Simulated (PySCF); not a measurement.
A structure optimised at GFN2-xTB (Å):
```
atom  x, y, z in Å
C1    -1.245   -0.162    0.252
C2    -0.050    0.348   -0.475
C3     1.280   -0.064    0.054
S4    -0.190    1.306   -1.779
H5    -1.218    0.162    1.293
H6    -1.246   -1.253    0.251
H7    -2.161    0.196   -0.210
H8     2.083    0.358   -0.544
H9     1.392    0.266    1.087
H10    1.364   -1.151    0.048
```

Neutral, closed shell.

**Question.** Which heavy atoms are bonded, and with what formal order?

**Answer.** C1–C2 1.49 Å (single); C2–C3 1.49 Å (single); C2–S4 1.62 Å (double). Bonds to hydrogen (Å): C1–H5 1.09; C1–H6 1.09; C1–H7 1.09; C3–H8 1.09; C3–H9 1.09; C3–H10 1.09. The orders are those of one drawing; other resonance forms can be drawn.

**Question.** Give the structure as a SMILES string.

**Answer.** `CC(C)=S`, C3H6S, thioacetone.

**Question.** What is the point group of this geometry?

**Answer.** C2v (every atom within 0.08 Å of its image).

**Question.** Describe the place of each heavy atom.

**Answer.** C1/C3: methyl carbon; C2: thiocarbonyl carbon; S4: thiocarbonyl sulfur.

**Question.** What is the arrangement about C1?

**Answer.** It has 4 neighbours (C2, H5, H6, H7) and is tetrahedral (angles from 107.3° to 110.9°).

**Question.** What is the arrangement about C2?

**Answer.** It has 3 neighbours (C1, C3, S4) and is planar (angles 121.7°, 121.6° and 116.6°, sum 360.0°, 0.00 Å off the plane of its three neighbours).

The numbers are calculated, not measured.

The PBE0/pcSseg-1 NMR shielding run behind this (10 atoms in its input) took 4.9 s of wall time on one thread (processor not recorded).
